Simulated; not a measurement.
in.yaml

```yaml
crystal:
  periodic: [false, false, false]
  atoms:
    - {symbol: Al, position_ang: [0.000000, 0.000000, 0.000000]}
    - {symbol: Al, position_ang: [0.000000, 0.000000, 6.704000]}
basis:
  gaussian: {orbitals: STO-3G}
total_charge: 1
magnetization: {spin_polarized: false, initial_magnetization: 3}
correlation: {active_space: {window: {electrons: 5, orbitals: 5}, states: [{multiplicity: 5, weights: [1, 1, 1, 1, 1, 1, 1, 1, 1, 1, 1, 1, 1, 1, 1, 1, 1, 1, 1, 1, 1, 1, 1, 1, 1, 1, 1, 1, 1, 1]}]}}
accuracy: high
```

```sh
$ dft run in.yaml --threads 1 --pin off --events-out ev --progress --plain --max-ram 2393MiB
```

Q: One thing in this input was set wrong on purpose, beside settings that are merely unusual. What is the gravest fault, and what does the program do?

A: Impossible set of states or weights. How the run ends: stopped by an error.
```
253 factors; integrals over basis functions are off by at most 1.6e-9 eV
mean field evaluation 1: about -12994.5154 eV, gradient 1.5e0 eV
mean field evaluation 2: about -12994.5165 eV, gradient 1.5e0 eV
mean field evaluation 4: about -12994.5221 eV, gradient 1.6e-4 eV
mean field evaluation 8: about -12994.5221 eV, gradient 1.2e-8 eV
mean field evaluation 16: about -12995.6344 eV, gradient 1.3e-3 eV
mean field evaluation 32: about -12994.4737 eV, gradient 1.9e0 eV
mean field evaluation 64: about -12995.6325 eV, gradient 8.5e-1 eV
mean field evaluation 96: about -12995.6309 eV, gradient 8.6e-1 eV
mean field -12995.63435786 eV, -477.5807538939 hartree, gradient 2.1e-8 eV, S^2 3.750000; 20 other end points of the search recorded, 0 dependent functions left out
reference -12995.63435786 eV, -477.5807538939 hartree; 14, 11 occupied and 4, 7 virtual orbitals, 253 factors
Error: 5 electrons in 5 orbitals have no state of multiplicity 5
```

A run of the calculation behind this (2 atoms in its input) lasted 0.45 s of wall time on one thread of Arm Neoverse N1. The host was shared, so the time is rough. The program was a development build.
